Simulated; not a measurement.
Input for the program: R-CCSD(T)/aug-cc-pV(D+d)Z on H2S (SMILES S) with ghost functions, monomers drawn apart or pushed together. Files ending in .json are basis or fitting sets from the Basis Set Exchange.

Input:
```yaml
crystal:
  periodic: [false, false, false]
  atoms:
    - {symbol: S, position_ang: [0.12225187, 0.46331974, 0.72926504]}
    - {symbol: H, position_ang: [0.65053172, 0.15305370, 1.92706212]}
    - {symbol: H, position_ang: [1.24509591, 0.13301200, 0.07201142]}
basis:
  gaussian:
    orbitals: aug-cc-pV_D+d_Z.json
    ghost_atoms:
      - {symbol: C, position_ang: [1.09952864, 0.02543246, 5.57567485]}
      - {symbol: C, position_ang: [0.00145233, -0.71386270, 5.46636508]}
      - {symbol: C, position_ang: [-1.37153978, -0.18288169, 5.20644543]}
      - {symbol: H, position_ang: [1.06619517, 1.10572860, 5.48662861]}
      - {symbol: H, position_ang: [2.06764335, -0.42052231, 5.76409916]}
      - {symbol: H, position_ang: [0.08532764, -1.79312788, 5.56366065]}
      - {symbol: H, position_ang: [-2.05557859, -0.45810032, 6.01405007]}
      - {symbol: H, position_ang: [-1.36983764, 0.90384847, 5.11309970]}
      - {symbol: H, position_ang: [-1.78550953, -0.60719000, 4.28704223]}
magnetization: {spin_polarized: false}
correlation: {method: ccsd_t, electrons: outside_noble_gas}
scf: {lower_state_search: off}
```

It printed:

```
WARN dft: RAYON_NUM_THREADS=1 ignored (pool sized by the plan → 1); use --threads N
Functional definition: HF
these checks for a lower state are left out or cut short: stability, starts, cluster_reference, orbital_swaps, neighbouring_geometries, increment
integrals: 0.53 GiB planned
1360 factors; integrals over basis functions are off by at most 9.8e-4 eV
mean field: 0.39 GiB planned
mean field evaluation 1: about -10848.6730 eV, gradient 1.1e1 eV
mean field evaluation 2: about -10848.6729 eV, gradient 1.1e1 eV
mean field evaluation 4: about -10849.2289 eV, gradient 1.3e0 eV
mean field evaluation 8: about -10849.2418 eV, gradient 4.8e-4 eV
mean field -10849.24183795 eV, -398.7022836644 hartree, gradient 1.5e-6 eV, S^2 0.000000; 0 other end points of the search recorded, 0 dependent functions left out
5 core orbitals not correlated
reference -10849.24183795 eV, -398.7022836644 hartree; 4, 4 occupied and 164, 164 virtual orbitals, 1360 factors
second order -4.26887728 eV of doubles, -0.00000000 eV of singles
coupled cluster: 1.52 GiB planned
cycle   1  -4.75267841 eV  change   -4.8e-1 eV  update   4.9e-2
cycle   2  -4.90914560 eV  change   -1.6e-1 eV  update   1.6e-2
cycle   3  -4.91904276 eV  change   -9.9e-3 eV  update   3.8e-3
cycle   4  -4.91860292 eV  change    4.4e-4 eV  update   1.1e-3
cycle   5  -4.91822861 eV  change    3.7e-4 eV  update   2.8e-4
cycle   6  -4.91817774 eV  change    5.1e-5 eV  update   8.4e-5
cycle   7  -4.91817953 eV  change   -1.8e-6 eV  update   3.0e-5
cycle   8  -4.91818152 eV  change   -2.0e-6 eV  update   1.1e-5
cycle   9  -4.91817966 eV  change    1.9e-6 eV  update   4.0e-6
perturbative correction -0.14193811 eV, -0.0052161293 hartree
Total energy: -10854.30195572 eV, -398.8882395625 hartree
Checks for a lower state left out: stability, starts, cluster_reference, orbital_swaps, neighbouring_geometries, increment
```

The run converged.

Cost: around 26 core-seconds (rough).
